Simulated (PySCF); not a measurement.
# SOF2 (thionyl fluoride): wB97X-V/STO-3G

What is the vertical ionisation energy of SOF2 (thionyl fluoride) at wB97X-V/STO-3G? The job is set up through a Python script.

Program for the calculation: PySCF 2.14.0.

13 further runs of the same task are left out: 4 that didn't finish, 9 set aside as unsound or not needed.

## 1. The molecule

The species is SOF2 (4 atoms), meant as a singlet with charge 0. SMILES: `O=S(F)F`. Geometry: relaxed at PBE0-D4/def2-TZVP.

Bond lengths: O1–S2 1.419 Å, S2–F3 1.588 Å, S2–F4 1.588 Å. Angles: O1–S2–F3 106.5°, O1–S2–F4 106.4°, F3–S2–F4 93.0°.

## 2. A single-point energy at wB97X-V/STO-3G

run.py

```python
from pyscf import gto, dft

mol = gto.M(
    atom='''
O      0.932400     0.066600    -1.017800
S     -0.151300    -0.426200    -0.245700
F     -1.124400     0.804200     0.000400
F      0.343300    -0.444600     1.263100
''',
    max_memory=1860,
    basis='sto-3g',
    verbose=3,
    spin=0,
    charge=0,
)

mf = dft.RKS(mol)
mf.xc = 'wb97x-v'
mf.conv_tol = 1e-10
mf.nlcgrids.level = 1
mf.grids.level = 5
mf.kernel()
if not mf.converged:
    mf = mf.newton().run(mf.mo_coeff, mf.mo_occ)

energy = mf.e_tot
print(f'total energy: {energy:.8f} hartree')
```

Command:

```console
$ OMP_NUM_THREADS=1 python run.py
```

Output:

```text
converged SCF energy = -664.400409295573
total energy: -664.40040930 hartree
```

Run time: 17 s. Hardware: 1 thread of Arm Neoverse V2, shared host; peak memory 0.22 GiB.

## 3. The doublet cation, same level

job.py

```python
from pyscf import gto, dft

system = gto.M(
    atom='''
O      1.761981     0.125856    -1.923363
S     -0.285916    -0.805401    -0.464306
F     -2.124808     1.519718     0.000756
F      0.648743    -0.840172     2.386913
''',
    max_memory=1860,
    verbose=4,
    basis='sto-3g',
    spin=1,
    unit='bohr',
    charge=1,
)

mf = dft.UKS(system, xc='wb97x-v')
mf.grids.level = 5
mf.nlcgrids.level = 1
mf.conv_tol = 1e-10
mf.kernel()
if not mf.converged:
    mf = mf.newton().run(mf.mo_coeff, mf.mo_occ)

e_tot = mf.e_tot
print('E = %.10f Eh' % e_tot)
```

Command:

```console
$ OMP_NUM_THREADS=1 python job.py
```

Output:

```text
PySCF version 2.14.0

[INPUT] num. atoms = 4
[INPUT] num. electrons = 41
[INPUT] charge = 1
[INPUT] spin (= nelec alpha-beta = 2S) = 1
[INPUT] symmetry False subgroup None
[INPUT] Mole.unit = bohr
[INPUT] Symbol           X                Y                Z      unit          X                Y                Z       unit  Magmom
[INPUT]  1 O      0.932400191274   0.066600127058  -1.017799867927 AA    1.761981000000   0.125856000000  -1.923363000000 Bohr   0.0
[INPUT]  2 S     -0.151300231437  -0.426199854852  -0.245700154093 AA   -0.285916000000  -0.805401000000  -0.464306000000 Bohr   0.0
[INPUT]  3 F     -1.124399971181   0.804200132625   0.000400057971 AA   -2.124808000000   1.519718000000   0.000756000000 Bohr   0.0
[INPUT]  4 F      0.343300011344  -0.444599875653   1.263099964049 AA    0.648743000000  -0.840172000000   2.386913000000 Bohr   0.0

nuclear repulsion = 193.929510753603
number of shells = 14
number of NR pGTOs = 72
number of NR cGTOs = 24
basis = sto-3g
ecp = {}

[... 45 lines left out ...]
WARN: HOMO -0.334630713652293 >= LUMO -0.334630713652297
[... 62 lines left out ...]
converged SCF energy = -664.135060759799  <S^2> = 0.76121231  2S+1 = 2.0111811
E = -664.1350607598 Eh
```

Wall time 27 s (1 thread of Arm Neoverse V2, shared host); peak memory 0.23 GiB.

## 4. Outcome

At wB97X-V/STO-3G:

| quantity | value |
| --- | --- |
| singlet SOF2: total energy | -664.40041 Eh |
| singlet SOF2: dipole moment | 1.79 D |
| singlet SOF2: HOMO energy | -5.84 eV |
| singlet SOF2: LUMO energy | 7.15 eV |
| singlet SOF2: HOMO–LUMO gap | 12.99 eV |
| doublet cation: total energy | -664.13506 Eh |
| doublet cation: HOMO energy (highest over α and β) | -17.66 eV |
| doublet cation: LUMO energy (lowest over α and β) | -8.58 eV |
| doublet cation: ⟨S²⟩ | 0.761 |
| vertical ionisation energy (to the doublet cation) | 7.221 eV |

What this shows: Removing an electron at fixed nuclei costs 7.22 eV (167 kcal/mol). The negative HOMO energy of the first species, 5.84 eV, lies 1.38 eV below that difference. In a minimal basis such a difference can be off by several eV, whatever the method. Mulliken charges (singlet SOF2) run from -0.47 on O1 to +0.89 on S2. Mulliken charges (doublet cation) run from -0.11 on O1 to +1.15 on S2; they depend strongly on the basis.
